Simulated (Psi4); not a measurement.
# SiPH3Cl (SMILES P[SiH]Cl): UM06-2X/cc-pVTZ-F12 (density fitting, sweep point 2)

Aim: the energy change on altering one bond length of SiPH3Cl at UM06-2X/cc-pVTZ-F12 (density fitting, sweep point 2), from 2 runs. 

The results are computed with Psi4 1.11.

## Step 1: The system as given

SiPH3Cl has 6 atoms, charge 0, and is taken as a doublet. SMILES: `P[SiH]Cl`. The coordinates come from a GFN2-xTB relaxation. This is one conformer, not always the lowest.

Bond lengths: P1–Si2 2.239 Å, Si2–Cl3 2.032 Å, P1–H4 1.386 Å, P1–H5 1.384 Å, Si2–H6 1.470 Å. Angles: P1–Si2–Cl3 109.3°, P1–Si2–H6 109.1°, Cl3–Si2–H6 106.1°, Si2–P1–H4 96.3°, Si2–P1–H5 95.0°, H4–P1–H5 92.9°.

## Step 2: The energy at UM06-2X/cc-pVTZ-F12 (density fitting, sweep point 2)

job.in

```
memory 1600 MB

molecule system {
  0 2
  P     -0.78635283     0.64175099    -2.17197562
  Si     0.68581941    -0.24955723     1.69304343
  Cl     2.74588544    -3.48769743     1.55052029
  H     -2.67362232    -1.17559862    -2.18584621
  H     -2.41832032     2.52055450    -1.36455234
  H      2.44655282     1.75054780     2.47881045
  units bohr
  symmetry c1
}

set globals {
  basis cc-pVTZ-F12
  reference uks
  puream true
  scf_type df
  dft_radial_points 99
  dft_spherical_points 590
  maxiter 150
}

e_tot = energy("m06-2x")
```

On the command line:

```bash
$ psi4 job.in job.out -n 1
```

job.out, shortened:

```text
[...]
  Running in c1 symmetry.
[...]
  Nuclear repulsion =  183.010125400386983
[...]
  Multiplicity = 2
[...]
  Nalpha       = 25
  Nbeta        = 24
[...]
    Number of basis functions: 240
[...]
   @DF-UKS iter   1: -1092.79505546737164   -2.28601e-01   2.02935e-03 ADIIS/DIIS
[...]
   @DF-UKS iter   9: -1092.85881088822612   -2.19141e-07   4.00241e-07 DIIS
[...]
   @S^2 Observed:                7.540647031E-01
[...]
    Orbital Energies [Eh]
    ---------------------
    Alpha Occupied:
       1A   -102.634440     2A    -78.022488     3A    -67.044847
       4A     -9.805078     5A     -7.526564     6A     -7.524122
       7A     -7.523288     8A     -6.852476     9A     -5.591353
      10A     -4.968683    11A     -4.968239    12A     -4.966886
      13A     -3.906369    14A     -3.901763    15A     -3.899927
      16A     -0.933203    17A     -0.744450    18A     -0.591728
      19A     -0.478083    20A     -0.446698    21A     -0.434168
      22A     -0.418470    23A     -0.377422    24A     -0.352372
      25A     -0.254320
    Alpha Virtual:
[...]
  @DF-UKS Final Energy: -1092.85881088822612
   => Energetics <=
    Nuclear Repulsion Energy =            183.0101254003869826
    One-Electron Energy =               -1875.5702156711458883
    Two-Electron Energy =                 634.5536211453693340
    DFT Exchange-Correlation Energy =     -34.8523417628367653
    Empirical Dispersion Energy =           0.0000000000000000
    VV10 Nonlocal Energy =                  0.0000000000000000
    Total Energy =                      -1092.8588108882261167
[...]
 Multipole Moments:
 ------------------------------------------------------------------------------------
     Multipole            Electronic (a.u.)      Nuclear  (a.u.)        Total (a.u.)
 ------------------------------------------------------------------------------------
 L = 1.  Multiply by 2.5417464519 to convert [e a0] to [Debye]
 Dipole X            :          2.2673150           -2.7324996           -0.4651846
 Dipole Y            :         -3.1068613            3.4874070            0.3805457
 Dipole Z            :          0.4468155           -0.3868542            0.0599612
 Magnitude           :                                                    0.6039926
[...]
```

Wall time 1.7 min (1 thread of Intel Xeon Platinum 8488C (Sapphire Rapids), shared host); peak memory 1.4 GiB.

## Step 3: The distorted shape at the same level

job.in

```
memory 1600 mb

molecule system {
  0 2
  P     -1.08075894     0.81999563    -2.94490384
  Si     0.68581941    -0.24955723     1.69304343
  Cl     2.74588544    -3.48769743     1.55052029
  H     -2.96802842    -0.99735398    -2.95877443
  H     -2.71272642     2.69879914    -2.13748056
  H      2.44655282     1.75054780     2.47881045
  units bohr
  symmetry c1
}

set {
  reference uks
  puream true
  scf_type df
  dft_radial_points 99
  dft_spherical_points 590
  maxiter 150
}

e_tot, wfn = energy('m06-2x/cc-pVTZ-F12', return_wfn=True)
```

On the command line:

```bash
$ psi4 -n 1 job.in job.out
```

job.out, shortened:

```text
[...]
  Running in c1 symmetry.
[...]
  Nuclear repulsion =  169.547355137375519
[...]
  Multiplicity = 2
[...]
  Nalpha       = 25
  Nbeta        = 24
[...]
    Number of basis functions: 240
[...]
   @DF-UKS iter   1: -1092.77408392497091   -4.60485e-01   1.99430e-03 DIIS/ADIIS
[...]
   @DF-UKS iter   9: -1092.83530916066047   -1.28916e-07   3.71599e-07 DIIS
[...]
   @S^2 Observed:                7.583679331E-01
[...]
    Orbital Energies [Eh]
    ---------------------
    Alpha Occupied:
       1A   -102.641041     2A    -78.027556     3A    -67.061965
       4A     -9.811543     5A     -7.533021     6A     -7.530607
       7A     -7.529675     8A     -6.854000     9A     -5.605477
      10A     -4.971486    11A     -4.969426    12A     -4.967899
      13A     -3.919799    14A     -3.915296    15A     -3.913498
      16A     -0.938144    17A     -0.718315    18A     -0.596975
      19A     -0.467087    20A     -0.450016    21A     -0.426890
      22A     -0.420390    23A     -0.367196    24A     -0.334999
      25A     -0.259826
    Alpha Virtual:
[...]
  @DF-UKS Final Energy: -1092.83530916066047
   => Energetics <=
    Nuclear Repulsion Energy =            169.5473551373755186
    One-Electron Energy =               -1848.5147033394077880
    Two-Electron Energy =                 620.9466245764169798
    DFT Exchange-Correlation Energy =     -34.8145855350450404
    Empirical Dispersion Energy =           0.0000000000000000
    VV10 Nonlocal Energy =                  0.0000000000000000
    Total Energy =                      -1092.8353091606604721
[...]
 Multipole Moments:
 ------------------------------------------------------------------------------------
     Multipole            Electronic (a.u.)      Nuclear  (a.u.)        Total (a.u.)
 ------------------------------------------------------------------------------------
 L = 1.  Multiply by 2.5417464519 to convert [e a0] to [Debye]
 Dipole X            :          2.5007371           -2.8283140           -0.3275768
 Dipole Y            :         -3.2398066            3.5454167            0.3056101
 Dipole Z            :          0.8909613           -0.6384036            0.2525577
 Magnitude           :                                                    0.5142854
[...]
```

Run time: 96 s. Hardware: 1 thread of Intel Xeon Platinum 8488C (Sapphire Rapids), shared host; peak memory 1.4 GiB.

## Step 4: What came out

At UM06-2X/cc-pVTZ-F12 (density fitting, sweep point 2):

| quantity | value |
| --- | --- |
| first shape: total energy | -1092.85881 Eh |
| first shape: dipole moment | 1.54 D |
| first shape: HOMO energy (highest over α and β) | -6.92 eV |
| first shape: LUMO energy (lowest over α and β) | -2.25 eV |
| first shape: ⟨S²⟩ | 0.754 |
| distorted shape: total energy | -1092.83531 Eh |
| distorted shape: dipole moment | 1.31 D |
| distorted shape: HOMO energy (highest over α and β) | -7.07 eV |
| distorted shape: LUMO energy (lowest over α and β) | -2.56 eV |
| distorted shape: ⟨S²⟩ | 0.758 |
| energy change with the P1–Si2 bond stretched from 2.239 to 2.687 Å | 0.640 eV |

In words: With the P1–Si2 bond stretched from 2.239 to 2.687 Å the energy rises by 0.64 eV (61.7 kJ/mol). The first shape isn't relaxed at this level, so the change isn't measured from a minimum.
